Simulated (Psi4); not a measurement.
**USCAN/6-311+G(d,p) (sweep point 5) run of SiHCl2 (SMILES Cl[SiH]Cl)**

Aim: the vertical ionisation energy of SiHCl2 at USCAN/6-311+G** (sweep point 5), from 2 runs. Input form: a Python script.

The results are computed with Psi4 1.11.

4 further runs of the same task are left out: 4 set aside as unsound or not needed.

### 1 The system as given

The species is SiHCl2 (4 atoms), meant as a doublet with charge 0. As SMILES, `Cl[SiH]Cl`. The coordinates come from a PBE0-D4/def2-TZVP relaxation.

Bond lengths: Cl1–Si2 2.047 Å, Si2–Cl3 2.047 Å, Si2–H4 1.488 Å. Angles: Cl1–Si2–Cl3 110.2°, Cl1–Si2–H4 108.0°, Cl3–Si2–H4 108.0°.

### 2 The energy at USCAN/6-311+G(d,p) (sweep point 5)

cl2hsi.py reads:

```python
import psi4

psi4.set_memory(1600000000)
psi4.set_num_threads(1)
psi4.core.set_output_file('psi4.out', False)

geom = psi4.geometry("""
0 2
Cl    -3.11162304     0.33599330     1.68072242
Si     0.35451262    -0.78272456     0.37794522
Cl     0.47413228    -0.53157996    -3.48030860
H      2.28316710     0.97831121     1.42182994
units bohr
symmetry c1
""")

psi4.set_options({
    'reference': 'uks',
    'puream': True,
    'scf_type': 'pk',
    'dft_radial_points': 99,
    'dft_spherical_points': 590,
    'd_convergence': 1e-06,
    'e_convergence': 1e-06,
    'maxiter': 150,
})

e_tot, wfn = psi4.energy('scan/6-311+G**', return_wfn=True)
print('E =', round(e_tot, 9))
for k, v in sorted(psi4.core.scalar_variables().items()):
    print(f'{k:45s} {v:18.10f}')
```

Run with:

```
$ python cl2hsi.py
```

psi4.out:

```text
[...]
  Running in c1 symmetry.
[...]
  Nuclear repulsion =  179.837223329013995
[...]
  Multiplicity = 2
[...]
  Nalpha       = 25
  Nbeta        = 24
[...]
    Number of basis functions: 96
[...]
   @UKS iter   1: -1210.59480714512347   -7.74288e-02   4.47544e-03 DIIS/ADIIS
[...]
   @UKS iter   8: -1210.65476843007991   -5.68236e-08   4.43248e-07 DIIS
[...]
   @S^2 Observed:                7.522655986E-01
[...]
    Orbital Energies [Eh]
    ---------------------
    Alpha Occupied:
       1A   -101.263144     2A   -101.263138     3A    -65.918226
       4A     -9.391685     5A     -9.391677     6A     -7.137079
       7A     -7.137072     8A     -7.130826     9A     -7.130819
      10A     -7.130034    11A     -7.130027    12A     -5.284838
      13A     -3.630036    14A     -3.629532    15A     -3.626197
      16A     -0.829142    17A     -0.805443    18A     -0.520708
      19A     -0.405626    20A     -0.399493    21A     -0.359998
      22A     -0.325720    23A     -0.324505    24A     -0.315534
      25A     -0.225337
    Alpha Virtual:
[...]
  @UKS Final Energy: -1210.65476843007991
   => Energetics <=
    Nuclear Repulsion Energy =            179.8372233290139945
    One-Electron Energy =               -2030.6194322319206549
    Two-Electron Energy =                 718.0435922873489289
    DFT Exchange-Correlation Energy =     -77.9161518145221947
    Empirical Dispersion Energy =           0.0000000000000000
    VV10 Nonlocal Energy =                  0.0000000000000000
    Total Energy =                      -1210.6547684300799119
[...]
 Multipole Moments:
 ------------------------------------------------------------------------------------
     Multipole            Electronic (a.u.)      Nuclear  (a.u.)        Total (a.u.)
 ------------------------------------------------------------------------------------
 L = 1.  Multiply by 2.5417464519 to convert [e a0] to [Debye]
 Dipole X            :         -1.6117078            2.0413581            0.4296503
 Dipole Y            :         -0.5695557            0.4416522           -0.1279036
 Dipole Z            :         -1.0239107            1.3440506            0.3201399
 Magnitude           :                                                    0.5508614
[...]
```

On the terminal:

```text
E = -1210.65476843
CURRENT ENERGY                                  -1210.6547684301
CURRENT REFERENCE ENERGY                        -1210.6547684301
DD SOLVATION ENERGY                                 0.0000000000
DFT FUNCTIONAL TOTAL ENERGY                     -1210.6547684301
DFT TOTAL ENERGY                                -1210.6547684301
DFT VV10 ENERGY                                     0.0000000000
DFT XC ENERGY                                     -77.9161518145
GRID ELECTRONS ALPHA                               25.0000003257
GRID ELECTRONS BETA                                24.0000002828
GRID ELECTRONS TOTAL                               49.0000006085
NUCLEAR REPULSION ENERGY                          179.8372233290
ONE-ELECTRON ENERGY                             -2030.6194322319
PCM POLARIZATION ENERGY                             0.0000000000
PE ENERGY                                           0.0000000000
SCF ITERATION ENERGY                            -1210.6547684301
SCF ITERATIONS                                      8.0000000000
SCF TOTAL ENERGY                                -1210.6547684301
TWO-ELECTRON ENERGY                               718.0435922873
XC GRID RADIAL POINTS                              99.0000000000
XC GRID SPHERICAL POINTS                          590.0000000000
XC GRID TOTAL POINTS                           226441.0000000000
```

Run time: 15 s. Hardware: 1 thread of AMD EPYC 9R45 (Zen 5), shared host; peak memory 0.75 GiB.

### 3 The singlet cation, same level

job.py reads:

```python
import psi4

psi4.set_memory('1600 MB')
psi4.set_num_threads(1)
psi4.core.set_output_file('psi4.out', False)

geom = psi4.geometry("""
1 1
Cl    -3.11162304     0.33599330     1.68072242
Si     0.35451262    -0.78272456     0.37794522
Cl     0.47413228    -0.53157996    -3.48030860
H      2.28316710     0.97831121     1.42182994
units bohr
symmetry c1
""")

psi4.set_options({
    'basis': '6-311+G**',
    'puream': True,
    'scf_type': 'pk',
    'dft_radial_points': 99,
    'dft_spherical_points': 590,
    'd_convergence': 1e-06,
    'e_convergence': 1e-06,
})

result, w = psi4.energy('SCAN', molecule=geom, return_wfn=True)
print(f'total energy {result:.8f} hartree = {result * 27.211386:.5f} eV')
for k, v in sorted(psi4.core.scalar_variables().items()):
    print(f'{k:45s} {v:18.10f}')
```

Run with:

```
$ python job.py
```

psi4.out:

```text
[...]
  Running in c1 symmetry.
[...]
  Nuclear repulsion =  179.837223329013995
[...]
  Multiplicity = 1
[...]
  Nalpha       = 24
  Nbeta        = 24
[...]
    Number of basis functions: 96
[...]
   @RKS iter   1: -1210.27735957820209    2.40019e-01   3.75563e-03 ADIIS/DIIS
[...]
   @RKS iter   9: -1210.31779992419501   -8.41669e-09   4.67938e-07 DIIS
[...]
    Orbital Energies [Eh]
    ---------------------
    Doubly Occupied:
       1A   -101.505864     2A   -101.505846     3A    -66.208179
       4A     -9.631591     5A     -9.631574     6A     -7.377923
       7A     -7.377907     8A     -7.371255     9A     -7.371238
      10A     -7.368746    11A     -7.368729    12A     -5.569458
      13A     -3.916487    14A     -3.911747    15A     -3.908762
      16A     -1.059083    17A     -1.033581    18A     -0.753836
      19A     -0.633144    20A     -0.630709    21A     -0.580540
      22A     -0.546205    23A     -0.544339    24A     -0.532801
[...]
  @RKS Final Energy: -1210.31779992419501
   => Energetics <=
    Nuclear Repulsion Energy =            179.8372233290139945
    One-Electron Energy =               -2018.5897461330266651
    Two-Electron Energy =                 705.9996960519154072
    DFT Exchange-Correlation Energy =     -77.5649731720978792
    Empirical Dispersion Energy =           0.0000000000000000
    VV10 Nonlocal Energy =                  0.0000000000000000
    Total Energy =                      -1210.3177999241950147
[...]
 Multipole Moments:
 ------------------------------------------------------------------------------------
     Multipole            Electronic (a.u.)      Nuclear  (a.u.)        Total (a.u.)
 ------------------------------------------------------------------------------------
 L = 1.  Multiply by 2.5417464519 to convert [e a0] to [Debye]
 Dipole X            :         -0.9873761            2.0413581            1.0539819
 Dipole Y            :         -0.9332723            0.4416522           -0.4916201
 Dipole Z            :         -0.5291500            1.3440506            0.8149006
 Magnitude           :                                                    1.4200814
[...]
```

On the terminal:

```text
total energy -1210.31779992 hartree = -32934.42484 eV
CURRENT ENERGY                                  -1210.3177999242
CURRENT REFERENCE ENERGY                        -1210.3177999242
DD SOLVATION ENERGY                                 0.0000000000
DFT FUNCTIONAL TOTAL ENERGY                     -1210.3177999242
DFT TOTAL ENERGY                                -1210.3177999242
DFT VV10 ENERGY                                     0.0000000000
DFT XC ENERGY                                     -77.5649731721
GRID ELECTRONS ALPHA                               24.0000002609
GRID ELECTRONS BETA                                24.0000002609
GRID ELECTRONS TOTAL                               48.0000005219
NUCLEAR REPULSION ENERGY                          179.8372233290
ONE-ELECTRON ENERGY                             -2018.5897461330
PCM POLARIZATION ENERGY                             0.0000000000
PE ENERGY                                           0.0000000000
SCF ITERATION ENERGY                            -1210.3177999242
SCF ITERATIONS                                      9.0000000000
SCF TOTAL ENERGY                                -1210.3177999242
TWO-ELECTRON ENERGY                               705.9996960519
XC GRID RADIAL POINTS                              99.0000000000
XC GRID SPHERICAL POINTS                          590.0000000000
XC GRID TOTAL POINTS                           226441.0000000000
```

Wall time 10 s (1 thread of AMD EPYC 9R45 (Zen 5), shared host); peak memory 0.75 GiB.

### 4 Results

Level: USCAN/6-311+G** (sweep point 5).

| quantity | value |
| --- | --- |
| doublet SiHCl2: total energy | -1210.65477 Eh |
| doublet SiHCl2: dipole moment | 1.40 D |
| doublet SiHCl2: HOMO energy (highest over α and β) | -6.13 eV |
| doublet SiHCl2: LUMO energy (lowest over α and β) | -3.78 eV |
| doublet SiHCl2: ⟨S²⟩ | 0.752 |
| singlet cation: total energy | -1210.31780 Eh |
| singlet cation: HOMO energy | -14.50 eV |
| singlet cation: LUMO energy | -11.92 eV |
| singlet cation: HOMO–LUMO gap | 2.58 eV |
| vertical ionisation energy (to the singlet cation) | 9.169 eV |

Removing an electron at fixed nuclei costs 9.17 eV (885 kJ/mol). Only the singlet of the ionised species was computed; a triplet could lie lower.
